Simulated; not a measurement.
Relaxing CrAs2

Computed with an electronic-structure code, DFT PBE, scalar-relativistic, plane waves, PAW. Cutoff 420 eV, Γ-centred k mesh, Gaussian smearing, collinear spin, first started from parallel moments.

The start puts CrAs2 on the CaC2 structure type (I4/mmm, No. 139), with Cr in place of Ca, As in place of C, at a guessed volume.

```
CELL_PARAMETERS angstrom
-1.92204 1.92204 3.15234
1.92204 -1.92204 3.15234
1.92204 1.92204 -3.15234
ATOMIC_POSITIONS crystal
Cr 0.00000 0.00000 0.00000
As 0.59300 0.59300 0.00000
As 0.40700 0.40700 0.00000
```

Cell and atoms relax at zero pressure; the relaxation can't lower the symmetry of the start. After a coarse first stage the cell is made exact in the group found at 0.06 Å.

Energies over the elements count from the elements' standard structures at the same level, with no empirical corrections.

Which crystal results?

It keeps I4/mmm (No. 139), but not the shape of the type it started on. The result has the MoSi2 (C11b) structure. Conventional cell: a = 3.374 Å, c = 8.437 Å. Around Cr lie 8 As at 2.71 Å, 2 As at 2.93 Å and 4 Cr at 3.37 Å; As is coordinated by 1 As at 2.57 Å, 4 Cr at 2.71 Å, 4 As at 2.90 Å, 1 Cr at 2.93 Å and 4 As at 3.37 Å.

```
Cr As
1.0
    -1.68680    1.68680    4.21835
     1.68680   -1.68680    4.21835
     1.68680    1.68680   -4.21835
Cr As
1 2
Cartesian
  0.0000 0.0000 0.0000
  0.0000 0.0000 5.5040
  0.0000 0.0000 2.9327
```

What are its volume, energy, gap and moment?

The volume per atom is 16.00 Å³ and the density is 6.98 g/cm³. The energy over the elements is 0.16 eV/atom. The gap on the 20×20×20 mesh is 0 eV (a metal), the net moment per atom is 0.72 μB and the largest site moment is 2.29 μB.

The final run used a 20×20×20 mesh on its 3-atom cell and 0.10 eV smearing. The k mesh leaves about 4 meV/atom of noise in metals. Symmetry constrained the relaxation, so the result can be a saddle point. The steps took about 11 core-minutes in all.